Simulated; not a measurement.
Species: H2O, charge 0, singlet. H2O (oxidane, SMILES O).
wB97X-D3(BJ)/def2-SVP geometry:
```
O
H 1 0.9645
H 1 0.9645 2 103.22
```
Charge 0, spin multiplicity 1.

Hartree-Fock and CCSD(T) correlation energies in hartree. UHF or UKS for unpaired electrons; spin-orbit terms are left out. Correlated methods leave the cores frozen. No relativity.

| basis | X | E(HF) | E(corr, CCSD(T)) |
|---|---|---|---|
| cc-pVTZ | 3 | -76.05648 | -0.27568 |
| cc-pVQZ | 4 | -76.06411 | -0.29560 |
| cc-pV5Z | 5 | -76.06636 | withheld |

Q: Fit E(corr) = E∞ + A/X³ to X = 3 and 4, predict X = 5, and compare with the run.

A: A = (-0.27568 - (-0.29560))/(1/27 - 1/64) = 0.9303; E∞ = -0.29560 - A/64 = -0.31014; at X = 5, E∞ + A/125 = -0.30269. The run gave -0.30259, 0.10 mEh above the prediction. The same form on X = 4 and 5 gives E∞ = -0.30992, 0.21 mEh above the first estimate.
